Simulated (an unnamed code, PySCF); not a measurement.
Species: Si₂H₃, charge 0, multiplicity 2. It need not be the lowest isomer of its formula. SMILES: [SiH2][SiH]
Coordinates optimised at B3LYP-D3(BJ)/def2-TZVP (unnamed code):
```xyz
5

Si     1.1161    -0.5408    -0.0117
Si    -0.9794     0.3817     0.0185
H      1.6917     0.8646     0.1007
H     -1.3798     1.7919    -0.2380
H     -2.2258    -0.4283     0.0422
```
Charge 0, spin multiplicity 2.
Markedly spin-contaminated UHF reference, which strains HF, MP2 and, less, CCSD(T): [SiH][SiH2]. High T1 diagnostic, so coupled cluster is less sure: [SiH][SiH2].

Wanted: enthalpy of formation at 298 K (from the atomisation energy, B3LYP-D3(BJ)/def2-TZVP harmonic zero-point and thermal terms from PySCF, and the atoms' enthalpies of formation in the G2/97 table, which holds older values for B and Si; no spin-orbit terms, and no core term in the frozen-core levels), in kJ/mol. Correlated levels leave the core frozen unless marked. UHF or UKS for open shells. Spin-orbit coupling is left out. Non-relativistic. The coupled-cluster limit lacks core correlation, which all-electron functionals hold. Basis-set limits of correlation are two-point, X^-3; Hartree-Fock from the larger set.

```csv
level,program,enthalpy of formation at 298 K (kJ/mol)
HF/def2-SVP,unnamed code,731.1
```

Question: What does CCSD(T)/CBS(cc-pV(T+d)Z,cc-pV(Q+d)Z) (unnamed code) give?

Answer: 389.2 kJ/mol, so HF/def2-SVP differs from it by 341.9 kJ/mol.
